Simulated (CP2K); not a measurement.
# PM3 run of SiNH4O (SMILES N[SiH]O)

Aim: the vertical doublet–quartet gap of SiNH4O at PM3, from 2 runs. 

Program for the calculation: CP2K 2026.2.

6 further runs of the same task are left out: 3 that didn't finish, 3 set aside as unsound or not needed. Runs told in other sessions of the task aren't counted.

## (1) Starting point

SiNH4O: 7 atoms, total charge 0, spin state doublet. SMILES: `N[SiH]O`. Geometry: relaxed at PBE0-D4/def2-TZVP. This is one conformer, not always the lowest.

Bond lengths: N1–Si2 1.723 Å, Si2–O3 1.649 Å, N1–H4 1.008 Å, N1–H5 1.009 Å, Si2–H6 1.500 Å, O3–H7 0.961 Å. Angles: N1–Si2–O3 109.4°, N1–Si2–H6 104.3°, O3–Si2–H6 112.7°, Si2–N1–H4 120.5°, Si2–N1–H5 118.7°, Si2–O3–H7 115.8°, H4–N1–H5 110.8°.

## (2) The energy at PM3

run.inp reads:

```
&GLOBAL
  PROJECT run
  RUN_TYPE ENERGY
  PRINT_LEVEL MEDIUM
&END
&FORCE_EVAL
  METHOD Quickstep
  &DFT
    MULTIPLICITY 2
    UNRESTRICTED_KOHN_SHAM T
    &QS
      METHOD PM3
      EPS_DEFAULT 1.0E-10
      &SE
        &COULOMB
          CUTOFF [angstrom] 50
          RC_RANGE [angstrom] 0
        &END
        &EXCHANGE
          CUTOFF [angstrom] 50
          RC_RANGE [angstrom] 0
        &END
      &END
    &END
    &POISSON
      PERIODIC NONE
      POISSON_SOLVER ANALYTIC
    &END
    &SCF
      SCF_GUESS ATOMIC
      EPS_SCF 1.0E-06
      MAX_SCF 50
      &OT
        MINIMIZER DIIS
        PRECONDITIONER FULL_ALL
      &END
      &OUTER_SCF
        EPS_SCF 1.0E-06
        MAX_SCF 10
      &END
    &END
    &PRINT
      &MOMENTS
        PERIODIC F
        REFERENCE COM
        MAX_MOMENT 1
      &END
      &MO_CUBES
        NLUMO 1
        NHOMO -1
        WRITE_CUBE F
      &END
      &HIRSHFELD OFF
      &END
    &END
  &END
  &SUBSYS
    &CELL
      ABC 15.3 14.5 15
      PERIODIC NONE
    &END
    &COORD
      N     -0.694900     0.548300    -0.575200
      Si     0.293100     0.159000     0.781300
      O      1.622900    -0.672400     0.270300
      H     -0.355900     1.168100    -1.294800
      H     -1.685800     0.673200    -0.432900
      H     -0.599100    -0.661900     1.664700
      H      1.480900    -1.282400    -0.459000
    &END
    &TOPOLOGY
      &CENTER_COORDINATES
      &END
    &END
  &END
&END
```

Command:

```sh
$ OMP_NUM_THREADS=1 cp2k.psmp run.inp > run.out
```

What it wrote:

```text
CP2K| version string:                                       CP2K version 2026.2
[...]
 GLOBAL| Method name                                                        CP2K
[...]
 GLOBAL| Run type                                                         ENERGY
[...]
                             - Atoms:                                          7
[...]
                             - Spherical basis functions:                     16
[...]
 Number of electrons:                                                         10
[...]
     1 OT DIIS     0.15E+00    0.0     0.18017346       -19.0099605867 -1.90E+01
[...]
     4 OT DIIS     0.15E+00    0.0     0.00000070       -21.7194348188 -8.42E-10
  *** SCF run converged in     4 steps ***
  Core-core repulsion energy [eV]:                            820.99688435101586
  Core Hamiltonian energy [eV]:                              -945.45159513336864
  Two-electron integral energy [eV]:                         -933.12233443861510
  Electronic energy [eV]:                                   -1412.01276235267619
  Total energy [eV]:                                         -591.01587800166033
  Atomic reference energy [eV]:                               588.25800627697868
  Heat of formation [kcal/mol]:                               -63.59803786012552
[...]
 SE_DIPOLE| Moment [Debye]          1.69918256      -0.35257795       1.52225584
 SE_DIPOLE| Derivative [a.u.]       0.00000000       0.00000000       0.00000000
 *** WARNING in qs_scf_post_se.F:140 :: Printing of MO cube files not ***
 *** implemented for Semi-Empirical method.                           ***
 ENERGY| Total FORCE_EVAL ( QS ) energy [hartree]            -21.719434818794095
[...]
```

It took 0.91 s on 1 thread of Arm Neoverse V2, shared host.

## (3) The quartet at the same level

job.inp reads:

```
&global
 project_name job
 run_type ENERGY
 print_level MEDIUM
&end global

&force_eval
 method QUICKSTEP
 &dft
  multiplicity 4
  uks T
  # Quickstep
  &qs
   method PM3
   eps_default 1.0E-10
   &se
    &coulomb
     cutoff [angstrom] 50
     rc_range [angstrom] 0
    &end coulomb
    &exchange
     cutoff [angstrom] 50
     rc_range [angstrom] 0
    &end exchange
   &end se
  &end qs
  # no periodic images
  &poisson
   periodic NONE
   poisson_solver ANALYTIC
  &end poisson
  # self-consistent field
  &scf
   scf_guess ATOMIC
   eps_scf 1.0E-06
   max_scf 50
   &ot
    minimizer DIIS
    preconditioner FULL_ALL
   &end ot
   &outer_scf
    eps_scf 1.0E-06
    max_scf 10
   &end outer_scf
  &end scf
  &print
   &moments
    periodic F
    reference COM
    max_moment 1
   &end moments
   &mo_cubes
    nlumo 1
    nhomo -1
    write_cube F
   &end mo_cubes
   &hirshfeld OFF
   &end hirshfeld
  &end print
 &end dft
 &subsys
  &cell
   abc 15.3 14.5 15
   periodic NONE
  &end cell
  &coord
   N     -0.694900     0.548300    -0.575200
   Si     0.293100     0.159000     0.781300
   O      1.622900    -0.672400     0.270300
   H     -0.355900     1.168100    -1.294800
   H     -1.685800     0.673200    -0.432900
   H     -0.599100    -0.661900     1.664700
   H      1.480900    -1.282400    -0.459000
  &end coord
  &topology
   &center_coordinates
   &end center_coordinates
  &end topology
 &end subsys
&end force_eval
```

Command:

```sh
$ OMP_NUM_THREADS=1 cp2k.psmp job.inp > job.out
```

What it wrote:

```text
CP2K| version string:                                       CP2K version 2026.2
[...]
 GLOBAL| Method name                                                        CP2K
[...]
 GLOBAL| Run type                                                         ENERGY
[...]
                             - Atoms:                                          7
[...]
                             - Spherical basis functions:                     16
[...]
 Number of electrons:                                                         11
[...]
     1 OT DIIS     0.15E+00    0.0     0.19992526       -18.8759176103 -1.89E+01
[...]
    12 OT DIIS     0.15E+00    0.0     0.00000069       -21.6114118228 -8.27E-10
  *** SCF run converged in    12 steps ***
  Core-core repulsion energy [eV]:                            820.99688435101586
  Core Hamiltonian energy [eV]:                              -930.70365077482052
  Two-electron integral energy [eV]:                         -956.73931273576659
  Electronic energy [eV]:                                   -1409.07330714270370
  Total energy [eV]:                                         -588.07642279168795
  Atomic reference energy [eV]:                               588.25800627697868
  Heat of formation [kcal/mol]:                                 4.18741497979796
[...]
 SE_DIPOLE| Moment [Debye]          2.49131970      -0.58728213       2.89268775
 SE_DIPOLE| Derivative [a.u.]       0.00000000       0.00000000       0.00000000
 *** WARNING in qs_scf_post_se.F:140 :: Printing of MO cube files not ***
 *** implemented for Semi-Empirical method.                           ***
 ENERGY| Total FORCE_EVAL ( QS ) energy [hartree]            -21.611411822776411
[...]
```

It took 1 s on 1 thread of Arm Neoverse V2, shared host.

## (4) Summary of results

Level: PM3.

```
                                        quantity           value
                           doublet: total energy    -21.71943 Eh
                          doublet: dipole moment          2.31 D
                      doublet: heat of formation  -63.6 kcal/mol
                           quartet: total energy    -21.61141 Eh
                          quartet: dipole moment          3.86 D
                      quartet: heat of formation    4.2 kcal/mol
vertical energy of the quartet above the doublet        2.939 eV
```

**Reading.** At this shape the quartet lies 2.94 eV (68 kcal/mol) above the doublet.
